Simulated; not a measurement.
## Al₂B, doublet: reading a ladder of total energies

Geometry: that of the Al2B, quartet, kept fixed. The quartet lies 0.2 eV lower here.

```
atom   x (Å)    y (Å)    z (Å)
  Al  0.0000  -0.2442   1.4757
   B  0.0000   1.2191   0.0000
  Al  0.0000  -0.2442  -1.4757
```

Basis cc-pVDZ. Only valence electrons are correlated (noble-gas cores frozen), which leaves 9 electrons in 39 orbitals. Prefix R: restricted or restricted open-shell reference.

Full CI isn't at hand for all of this; RCCSDTQ serves as the reference, and is uncertain by the last step of the cluster series or more.

RCCSD has a T1 diagnostic of 0.079 and a largest doubles amplitude of 0.10.

The cluster runs stand on a determinant 0.05 eV above the lowest RHF solution, chosen by a search with trial CCSD; the correlation energy below is counted from it.

Runs differ by some tens of microhartree through their thresholds and, for an open shell, their frozen cores, so steps under 0.03 kcal/mol mean nothing.

Here the R and U totals at CCSDT(Q) differ by 1.22 kcal/mol, a measure of how far such totals hang on the determinant and its frozen core.

```csv
level,total energy (hartree)
RHF determinant under the cluster runs,-508.332219
RMP2,-508.528308
RCCSD,-508.560193
RCCSD(T),-508.580334
RCCSDT,-508.582368
RCCSDT(Q),-508.585102
RCCSDTQ,-508.584942
```

**Question.** What is the correlation energy at RCCSDTQ, and what share of it do RMP2 and RCCSD recover?

**Answer.** E(corr) = -508.584942 − (-508.332219) = -0.252723 hartree = -6.877 eV. RMP2: -0.196089 / -0.252723 = 77.59 %. RCCSD: -0.227974 / -0.252723 = 90.21 %.

**Question.** By how many kcal/mol does RCCSD(T) miss RCCSDTQ (1 hartree = 627.509 kcal/mol), and which steps make up the rest?

**Answer.** -508.580334 − (-508.584942) = 0.004608 hartree = 2.89 kcal/mol. Steps: RCCSDT − RCCSD(T) = -1.28, RCCSDT(Q) − RCCSDT = -1.72, RCCSDTQ − RCCSDT(Q) = 0.10 kcal/mol. Differences between like states or geometries often cancel part of this.

Time and hardware: 91 timed runs behind this (inputs of 3 atoms) needed 0.88 s to 1.8 min of wall time each (median 10 s), on 1 to 2 threads of AMD EPYC 7R13, plus one NVIDIA H100 GPU for 14 of the runs. Of these: CCSD(T)/cc-pVDZ (10 runs), 4.7 to 48 s each on one thread; CCSDT(Q)/cc-pVDZ (10 runs), 20 s to 1.8 min each on one thread; CCSDTQ/cc-pVDZ (5 runs), 26 to 86 s each on one NVIDIA H100 GPU, with 2 threads. This isn't a like-for-like benchmark. The hosts and some GPUs were shared, and the program was a development build.
